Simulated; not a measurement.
We consider 1T (CdI2-type) TaS2 (undistorted form, which takes a superstructure on cooling), described by r²SCAN+SOC (PAW).

Settings: plane-wave cutoff 560 eV, 18×18×10 k mesh (along the axes of the cell as run), Fermi–Dirac smearing 0.05 eV, PAW data made under PBE.

Cell (relaxed at this level):

```
CELL_PARAMETERS angstrom
      3.38142     0.00000     0.00000
     -1.69071     2.92840     0.00000
      0.00000     0.00000     6.20083
ATOMIC_POSITIONS crystal
  Ta 0.00000 0.00000 0.00000
  S  0.33333 0.66667 0.24411
  S  0.66667 0.33333 0.75589
```

**Question.** Predict the bulk modulus.

**Answer.** 
- bulk modulus = 19.2 GPa

The run finds no gap.

Note: for a layered or molecular solid the relaxed cell lies over 5 % above the published volume, where the minimum can be shallow; the cell comes from a level without a dispersion term, which matters for the spacing of layers, chains or molecules; the volume lies 8 % above that of the published cell; the bulk modulus comes from volumes at which shape and atoms were relaxed.

The computed numbers hold no vibrational or temperature effects.

It cost around 110 core-minutes (rough) of CPU time.
